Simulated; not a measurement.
Input file:

```yaml
crystal:
  periodic: [false, false, false]
  atoms:
    - {symbol: Na, position_ang: [0.000000, -0.015293, 1.471366]}
    - {symbol: Mg, position_ang: [0.000000, -0.030658, -1.381248]}
    - {symbol: H, position_ang: [0.000000, 1.088079, -0.253125]}
basis:
  gaussian: {orbitals: cc-pVTZ}
magnetization: {spin_polarized: true, initial_magnetization: 2}
hamiltonian: {xc: {name: BHLYP}}
```

```sh
$ dft run in.yaml --threads 1 --pin off --events-out ev --progress --plain --max-ram 2393MiB
```

Log:

```
657 factors; their error is unknown
mean field evaluation 1: about -9874.1494 eV, gradient 6.7e0 eV
mean field evaluation 2: about -9874.6718 eV, gradient 2.1e0 eV
mean field evaluation 4: about -9874.7483 eV, gradient 2.0e-1 eV
mean field evaluation 8: about -9875.0078 eV, gradient 1.2e-2 eV
mean field evaluation 16: about -9875.0078 eV, gradient 1.7e-5 eV
mean field -9875.00782546 eV, -362.8998440649 hartree, gradient 1.7e-5 eV, S^2 2.002662; 1 other end points of the search recorded, 0 dependent functions left out
reference -9875.00795984 eV, -362.8998490033 hartree; 13, 11 occupied and 69, 71 virtual orbitals, 657 factors
Total energy: -9875.00795984 eV, -362.8998490033 hartree
```

Ran on 1 thread of Arm Neoverse V1, shared host: 3.7 s wall, 0.15 GiB peak host memory.
